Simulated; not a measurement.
# C₃H₆N₂O: geometry optimisation

Computed with an electronic-structure code. Level: RKS B3LYP-D4/def2-SVP.

### 1 The system as given

12 atoms, charge 0, spin multiplicity 1.

Atoms are counted from 1 here; the program's logs count them from 0.

Bond lengths: N1–C2 1.285 Å, N1–H7 1.031 Å, C2–C3 1.531 Å, C2–N6 1.379 Å, C3–O4 1.421 Å, C3–H8 1.119 Å, C3–H9 1.110 Å, O4–C5 1.412 Å, C5–N6 1.450 Å, C5–H10 1.112 Å, C5–H11 1.125 Å, N6–H12 1.020 Å. Angles: C2–N1–H7 109.8°, N1–C2–C3 131.5°, N1–C2–N6 124.5°, C3–C2–N6 103.9°, C2–C3–O4 105.8°, C2–C3–H8 109.1°, C2–C3–H9 112.3°, O4–C3–H8 112.2°, O4–C3–H9 109.3°, H8–C3–H9 108.1°, C3–O4–C5 107.5°, O4–C5–N6 104.1°, O4–C5–H10 108.8°, O4–C5–H11 111.2°, N6–C5–H10 112.5°, N6–C5–H11 112.1°, H10–C5–H11 108.1°, C2–N6–C5 110.9° and more.

As a file:

```mol
C3H6N2O
  3D, bonds by distance, orders not assigned

 12 12  0  0  0  0  0  0  0  0999 V2000
   -0.8393    0.4687    1.9627 N   0  0
   -0.2774    0.1570    0.8502 C   0  0
   -0.3197   -1.1262    0.0160 C   0  0
    0.5970   -0.9254   -1.0508 O   0  0
    0.7622    0.4678   -1.2120 C   0  0
    0.5187    1.0074    0.1113 N   0  0
   -1.3518   -0.3453    2.3348 H   0  0
   -1.3639   -1.2916   -0.3502 H   0  0
   -0.0131   -2.0191    0.5996 H   0  0
    1.7969    0.6667   -1.5685 H   0  0
    0.0440    0.8781   -1.9752 H   0  0
    0.5234    2.0070    0.3162 H   0  0
  1  2  8  0
  1  7  8  0
  2  3  8  0
  2  6  8  0
  3  4  8  0
  3  8  8  0
  3  9  8  0
  4  5  8  0
  5  6  8  0
  5 10  8  0
  5 11  8  0
  6 12  8  0
M  END
```

### 2 Relaxation

input.yaml reads:

```yaml
crystal:
  periodic: [false, false, false]
  atoms:
    - { symbol: "N", position_ang: [-0.839307, 0.468698, 1.962678] }
    - { symbol: C, position_ang: [-0.277365, 0.157006, 0.850196] }
    - { symbol: C, position_ang: [-0.319689, -1.126234, 0.015983] }
    - { symbol: O, position_ang: [0.596994, -0.925437, -1.050799] }
    - { symbol: C, position_ang: [0.762232, 0.467756, -1.212042] }
    - { symbol: "N", position_ang: [0.518663, 1.007383, 0.111288] }
    - { symbol: H, position_ang: [-1.351763, -0.345339, 2.334777] }
    - { symbol: H, position_ang: [-1.363891, -1.291601, -0.350207] }
    - { symbol: H, position_ang: [-0.013072, -2.019052, 0.599624] }
    - { symbol: H, position_ang: [1.796941, 0.666726, -1.568487] }
    - { symbol: H, position_ang: [0.043991, 0.878069, -1.975227] }
    - { symbol: H, position_ang: [0.523366, 2.007026, 0.316217] }
basis:
  gaussian: { orbitals: def2-SVP }
hamiltonian:
  xc: { name: B3LYP }
  dispersion: d4
output:
  forces: true
relax:
  f_tol: 0.003
  max_steps: 120
```

Command:

```console
> dft run input.yaml --threads 1 --pin off --max-ram 2560MiB --backend cpu --events-out ev --progress --plain --runs-dir out
```

Q: Estimate wall time and peak memory on 1 thread of Arm Neoverse N1, shared host.

About 1.9 min, with a peak of 0.26 GiB.
